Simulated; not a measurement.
C2H2ClNS (`N=C(Cl)C=S`). Charge 0, multiplicity 1.

Cartesian coordinates in Å:
```
N -0.475 -1.481 0.137
C -0.159 -0.423 -0.453
Cl -0.216 -0.351 -2.188
C 0.286 0.858 0.162
S 0.433 1.074 1.744
H -0.380 -1.333 1.147
H 0.510 1.655 -0.547
```

(1) What are the harmonic wavenumbers in cm⁻¹ at PBE0-D4/def2-TZVP (finite differences of forces, unscaled)? (Best estimate.)

(2) Is this a minimum?

(3) Give the ideal-gas thermochemistry at 298.15 K and 1 bar (rigid rotor, harmonic oscillator; point group Cs, symmetry number 1).

(4) And at 400, 500, 600, 800 and 1000 K?

(5) Rotational constants (cm⁻¹)?

Answers

(1) The calculation gave: 70, 236, 335, 482, 508, 753, 849, 945, 953, 1142, 1233, 1370, 1709, 3142, 3419.

(2) Yes, all 15 modes are real.

(3) Zero-point energy 102.6 kJ/mol; H(298) − E = 118.9 kJ/mol; entropy 319.9 J/(mol·K), of which translation 167.2, rotation 113.7, vibration 39.1; G(298) − E = 23.5 kJ/mol. Modes under 100 cm⁻¹ are hindered rotations or soft bends, so the harmonic entropy is rough.

(4) 
| T (K) | H − E (kJ/mol) | S (J/mol/K) | G − E (kJ/mol) |
| --- | --- | --- | --- |
| 400 | 127.5 | 344.8 | -10.4 |
| 500 | 137.2 | 366.4 | -46.0 |
| 600 | 147.9 | 385.9 | -83.6 |
| 800 | 171.4 | 419.5 | -164.3 |
| 1000 | 196.8 | 447.9 | -251.1 |

(5) 0.3023, 0.05419, 0.04595.

Wall times of runs on this molecule (7 atoms): PBE0-D4/def2-TZVP relaxation, 37 s; PBE0-D4/def2-TZVP vibrational analysis, 2.5 min. They ran on 2 threads of Arm Neoverse V1. The hosts were shared with other jobs. The program was a development build.
